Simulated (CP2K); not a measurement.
# PBE/aug-cc-pVTZ run of [NH2]− (SMILES [NH2-])

What is the energy change on altering one bond length of [NH2]− at PBE/aug-cc-pVTZ? 

Program for the calculation: CP2K 2026.2.

1 further run of the same task is left out (set aside as unsound or not needed).

### 1 The structure to begin with

The species is [NH2]− (3 atoms), meant as a singlet with charge -1. As SMILES, `[NH2-]`. Geometry: relaxed at PBE0-D4/def2-TZVPD.

Bond lengths: N1–H2 1.027 Å, N1–H3 1.027 Å. Angles: H2–N1–H3 101.8°.

### 2 A single-point energy at PBE/aug-cc-pVTZ

File molecule.xyz:

```xyz
3

N      0.342200    -0.203000     0.168700
H      0.125500     0.801200     0.156000
H     -0.467700    -0.598200    -0.324700
```

File calc.inp:

```
&FORCE_EVAL
 METHOD QUICKSTEP
 &DFT
  BASIS_SET_FILE_NAME ./aug_cc_pvtz.basis
  POTENTIAL_FILE_NAME POTENTIAL
  CHARGE -1
  &QS
   METHOD GAPW
   EPS_DEFAULT 1.0E-10
  &END QS
  &MGRID
   CUTOFF 280
   REL_CUTOFF 50
   NGRIDS 4
  &END MGRID
  &POISSON
   PERIODIC NONE
   POISSON_SOLVER WAVELET
  &END POISSON
  &SCF
   SCF_GUESS ATOMIC
   EPS_SCF 1.0E-06
   MAX_SCF 40
   &OT
    MINIMIZER CG
    PRECONDITIONER FULL_ALL
   &END OT
   &OUTER_SCF
    EPS_SCF 1.0E-06
    MAX_SCF 8
   &END OUTER_SCF
  &END SCF
  &XC
   &XC_FUNCTIONAL
    &GGA_X_PBE
    &END GGA_X_PBE
    &GGA_C_PBE
    &END GGA_C_PBE
   &END XC_FUNCTIONAL
  &END XC
  &PRINT
   &MOMENTS
    PERIODIC F
    REFERENCE COM
    MAX_MOMENT 1
   &END MOMENTS
   &MO_CUBES
    NLUMO 3
    NHOMO -1
    WRITE_CUBE F
   &END MO_CUBES
   &LOWDIN ON
   &END LOWDIN
   &HIRSHFELD OFF
   &END HIRSHFELD
  &END PRINT
 &END DFT
 &SUBSYS
  &CELL
   ABC 13 13 13
   PERIODIC NONE
  &END CELL
  &TOPOLOGY
   COORD_FILE_NAME molecule.xyz
   COORD_FILE_FORMAT XYZ
   &CENTER_COORDINATES
   &END CENTER_COORDINATES
  &END TOPOLOGY
  &KIND N
   BASIS_SET aug-cc-pVTZ
   POTENTIAL ALL
   LEBEDEV_GRID 194
   RADIAL_GRID 100
  &END KIND
  &KIND H
   BASIS_SET aug-cc-pVTZ
   POTENTIAL ALL
   LEBEDEV_GRID 194
   RADIAL_GRID 100
  &END KIND
 &END SUBSYS
&END FORCE_EVAL

&GLOBAL
 PROJECT_NAME calc
 RUN_TYPE ENERGY
 PRINT_LEVEL MEDIUM
&END GLOBAL
```

Started as:

```console
OMP_NUM_THREADS=1 cp2k.psmp -i calc.inp -o calc.out
```

The program printed:

```text
CP2K| version string:                                       CP2K version 2026.2
[...]
 GLOBAL| Method name                                                        CP2K
[...]
 GLOBAL| Run type                                                         ENERGY
[...]
 DFT| Spin restricted Kohn-Sham (RKS) calculation                            RKS
 DFT| Multiplicity                                                             1
[...]
 DFT| Charge                                                                  -1
[...]
 FUNCTIONAL| GGA_X_PBE:
[...]
 FUNCTIONAL| GGA_C_PBE:
[...]
 QS| Method:                                                                GAPW
[...]
 QS| Density cutoff [a.u.]:                                                140.0
[...]
 QS| Relative density cutoff [a.u.]:                                        25.0
[...]
                             - Atoms:                                          3
[...]
                             - Spherical basis functions:                     92
[...]
 Number of electrons:                                                         10
[...]
     1 OT CG       0.15E+00    2.6     0.22789061       -52.0682133786 -5.21E+01
[...]
     5 OT CG       0.22E+00    2.2     0.00000084       -55.8611569896 -9.68E-10
  *** SCF run converged in     5 steps ***
[...]
  Overlap energy of the core charge distribution:               0.00000024186392
  Self energy of the core charge distribution:                -50.62052466092338
  Core Hamiltonian energy:                                     -6.34502465901155
  Hartree energy:                                              17.33329954532520
  Exchange-correlation energy:                                 -3.34770524020297
[...]
                     Mulliken Population Analysis
 #  Atom  Element  Kind  Atomic population                           Net charge
       1     N        1          8.216159                             -1.216159
       2     H        2          0.891936                              0.108064
       3     H        2          0.891905                              0.108095
 # Total charge                             10.000000                 -1.000000
[...]
  Dipole moment [Debye]
    X= -0.1035267E+01 Y=  0.6141721E+00 Z= -0.5104019E+00  Total=      1.3074763
[...]
 WARNING : did not converge in ot_eigensolver
 number of iterations          299  exceeded maximum
 current gradient / target gradient   1.1978358382701189E-003  /    1.0000000000000001E-005
[...]
 HOMO - LUMO gap [eV] :    0.848536
 ENERGY| Total FORCE_EVAL ( QS ) energy [hartree]            -55.861156989593468
[...]
```

Run time: 2.7 min. Hardware: 1 thread of Arm Neoverse V2, shared host; peak memory 0.96 GiB.

### 3 The distorted shape

File qs.inp:

```
&GLOBAL
 PROJECT_NAME qs
 RUN_TYPE ENERGY
 PRINT_LEVEL MEDIUM
&END GLOBAL
&FORCE_EVAL
 METHOD QUICKSTEP
 &DFT
  BASIS_SET_FILE_NAME ./aug_cc_pvtz.basis
  POTENTIAL_FILE_NAME POTENTIAL
  CHARGE -1
  &QS
   METHOD GAPW
   EPS_DEFAULT 1.0E-10
  &END QS
  ! plane-wave cutoff in Ry
  &MGRID
   CUTOFF 280
   REL_CUTOFF 50
   NGRIDS 4
  &END MGRID
  ! isolated system
  &POISSON
   PERIODIC NONE
   POISSON_SOLVER WAVELET
  &END POISSON
  ! SCF settings
  &SCF
   SCF_GUESS ATOMIC
   EPS_SCF 1.0E-06
   MAX_SCF 40
   &OT
    MINIMIZER DIIS
    PRECONDITIONER FULL_ALL
   &END OT
   &OUTER_SCF
    EPS_SCF 1.0E-06
    MAX_SCF 8
   &END OUTER_SCF
  &END SCF
  &XC
   &XC_FUNCTIONAL
    &GGA_X_PBE
    &END GGA_X_PBE
    &GGA_C_PBE
    &END GGA_C_PBE
   &END XC_FUNCTIONAL
  &END XC
  ! extra output
  &PRINT
   &MOMENTS
    PERIODIC F
    REFERENCE COM
    MAX_MOMENT 1
   &END MOMENTS
   &MO_CUBES
    NLUMO 5
    NHOMO -1
    WRITE_CUBE F
   &END MO_CUBES
   &LOWDIN ON
   &END LOWDIN
   &HIRSHFELD OFF
   &END HIRSHFELD
   &MO_MOLDEN ON
    NDIGITS 8
    NLUMO 5
   &END MO_MOLDEN
  &END PRINT
 &END DFT
 ! atoms, cell and kinds
 &SUBSYS
  &CELL
   ABC 13.2 13.2 13.2
   PERIODIC NONE
  &END CELL
  &COORD
   UNIT bohr
   N      0.7080879    -0.6682582     0.3223967
   H      0.2371606     1.5140486     0.2947973
   H     -0.8224013    -1.4150779    -0.6099941
  &END COORD
  &TOPOLOGY
   &CENTER_COORDINATES
   &END CENTER_COORDINATES
  &END TOPOLOGY
  &KIND N
   BASIS_SET aug-cc-pVTZ
   POTENTIAL ALL
   LEBEDEV_GRID 194
   RADIAL_GRID 100
  &END KIND
  &KIND H
   BASIS_SET aug-cc-pVTZ
   POTENTIAL ALL
   LEBEDEV_GRID 194
   RADIAL_GRID 100
  &END KIND
 &END SUBSYS
&END FORCE_EVAL
```

Started as:

```console
OMP_NUM_THREADS=1 cp2k.psmp -i qs.inp > qs.out 2>&1
```

The program printed, shortened:

```text
CP2K| version string:                                       CP2K version 2026.2
[...]
 GLOBAL| Method name                                                        CP2K
[...]
 GLOBAL| Run type                                                         ENERGY
[...]
 DFT| Spin restricted Kohn-Sham (RKS) calculation                            RKS
 DFT| Multiplicity                                                             1
[...]
 DFT| Charge                                                                  -1
[...]
 FUNCTIONAL| GGA_X_PBE:
[...]
 FUNCTIONAL| GGA_C_PBE:
[...]
 QS| Method:                                                                GAPW
[...]
 QS| Density cutoff [a.u.]:                                                140.0
[...]
 QS| Relative density cutoff [a.u.]:                                        25.0
[...]
                             - Atoms:                                          3
[...]
                             - Spherical basis functions:                     92
[...]
 Number of electrons:                                                         10
[...]
     1 OT DIIS     0.15E+00    2.6     0.26464246       -51.6767173129 -5.17E+01
[...]
     5 OT DIIS     0.15E+00    2.2     0.00000034       -55.8508066133 -2.19E-10
  *** SCF run converged in     5 steps ***
[...]
  Overlap energy of the core charge distribution:               0.00000012158184
  Self energy of the core charge distribution:                -50.62052466092338
  Core Hamiltonian energy:                                     -6.50318412626472
  Hartree energy:                                              17.48882628774419
  Exchange-correlation energy:                                 -3.30353545361966
[...]
 WARNING : did not converge in ot_eigensolver
 number of iterations          299  exceeded maximum
 current gradient / target gradient   1.1978621469747011E-003  /    1.0000000000000001E-005
[...]
                     Mulliken Population Analysis
 #  Atom  Element  Kind  Atomic population                           Net charge
       1     N        1          8.207288                             -1.207288
[...]
  Dipole moment [Debye]
    X= -0.9012163E+00 Y=  0.2791901E+00 Z= -0.4717475E+00  Total=      1.0548382
[...]
 HOMO - LUMO gap [eV] :    0.849849
 ENERGY| Total FORCE_EVAL ( QS ) energy [hartree]            -55.850806613334385
[...]
```

Wall time 1.7 min (1 thread of Arm Neoverse V2, shared host); peak memory 0.97 GiB.

### 4 Results

At PBE/aug-cc-pVTZ:

```
                                                          quantity         value
                                         first shape: total energy  -55.86116 Eh
                                          first shape: HOMO energy       2.57 eV
                                          first shape: LUMO energy       3.42 eV
first shape: HOMO–LUMO gap (to an unbound level, set by the basis)       0.85 eV
                                     distorted shape: total energy  -55.85081 Eh
                                      distorted shape: HOMO energy       2.53 eV
                                      distorted shape: LUMO energy       3.38 eV
 energy change with the N1–H2 bond stretched from 1.027 to 1.181 Å      0.282 eV
```

What this shows: With the N1–H2 bond stretched from 1.027 to 1.181 Å the energy rises by 0.28 eV (27.2 kJ/mol). The first shape isn't relaxed at this level, so the change isn't measured from a minimum. The HOMO (first shape) lies at positive energy, 2.57 eV, as semi-local functionals often give for anions; only total energies tell whether the electron is bound. The HOMO (distorted shape) lies at positive energy, 2.53 eV, as semi-local functionals often give for anions; only total energies tell whether the electron is bound.
